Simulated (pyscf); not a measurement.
Routes from `[GaH2][SeH]` + `[ClH]`

Candidate steps break at most two bonds and form at most two. Each was searched with GFN2-xTB (tblite) first. Structures and frequencies: ωB97X-D3(BJ)/def2-SVP in PySCF. Energies: ωB97M-D3(BJ)/def2-TZVP, eV, from the separated reactants, singlet surface; ΔG‡ with ideal gas, 1 atm, RRHO with modes under 100 cm⁻¹ raised to 100, one conformer, R ln 2 for chiral ones without a mode under 150 cm⁻¹.

```json
[
 {"products": "H₂Se + Cl–GaH₂", "type": "four-centre exchange", "ΔE‡": "-0.01", "ΔE": "-0.19", "ΔG‡ 298 K": "0.37", "ΔG‡ 900 K": "1.24", "ν‡ (cm⁻¹)": "700i"},
 {"products": "Cl–GaH–SeH + H₂", "type": "four-centre exchange", "ΔE‡": "0.40", "ΔE": "-1.04", "ΔG‡ 298 K": "0.80", "ΔG‡ 900 K": "1.67", "ν‡ (cm⁻¹)": "1053i"}
]
```

Row 1: On the reactant side the descent ends in a complex, 0.33 eV under the separated species and 0.17 eV under the saddle at ωB97X-D3(BJ)/def2-TZVP. On the product side the descent ends in an adduct with a Ga–Se contact, 0.69 eV under the separated species and 0.64 eV under the saddle at ωB97X-D3(BJ)/def2-TZVP. Row 2: On the reactant side the descent ends in a complex, 0.24 eV under the separated species and 0.52 eV under the saddle at ωB97X-D3(BJ)/def2-TZVP. 

Plain bond fissions and candidates not yet searched are not listed, and one of them may be faster. Each barrier is that of the saddle found; lower ones may exist. Elements up to Kr have no core potential and no relativistic terms here.
